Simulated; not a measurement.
One start relaxed at several levels (unnamed code in def2-TZVP; correlated levels with the program's default frozen cores; PBE unrestricted, r2SCAN unrestricted, B3LYP (VWN5) unrestricted, PBE0 unrestricted, CCSD(T) unrestricted): [CH3]+, multiplicity 1.

```xyz
4

C      0.0026    -0.0141    -0.0109
H      1.1075    -0.2005     0.0217
H     -0.7361    -0.8201     0.0201
H     -0.3741     1.0347    -0.0310
```
Charge +1, spin multiplicity 1.

CCSD(T) started from a stationary point reached with PBE0/def2-TZVP. Bonds are judged by distance (1.2 times the sum of covalent radii, 1.32 for bridging hydrogen, 1.5 where pieces are held stiffly; atoms across a flat four-ring of two O, N, S or halogen bridges, and doubly bridged s-block atoms, are not joined).

| level | first stationary point | lowering from it (kcal/mol) | final structure | point group | C–H bonds (Å) | lowest mode (cm⁻¹) | rough cost (core-s, shared machine) |
|---|---|---|---|---|---|---|---|
| PBE | minimum | 0.0 | same bonds, trigonal planar | D3h | 1.101 | 1362 | 10 |
| r2SCAN | minimum | 0.0 | same bonds, trigonal planar | D3h | 1.092 | 1403 | 20 |
| B3LYP (VWN5) | minimum | 0.0 | same bonds, trigonal planar | D3h | 1.092 | 1409 | 20 |
| PBE0 | minimum | 0.0 | same bonds, trigonal planar | D3h | 1.093 | 1404 | 20 |
| CCSD(T) | minimum | 0.0 | same bonds, trigonal planar | D3h | 1.093 | 1423 | 100 (from a pre-relaxed start) |

No other multiplicity that converged ends lower.
PBE, r2SCAN, B3LYP (VWN5), PBE0: At the end point <S²> = 0.00.
CCSD(T): At the end point <S²> of the reference = 0.00.
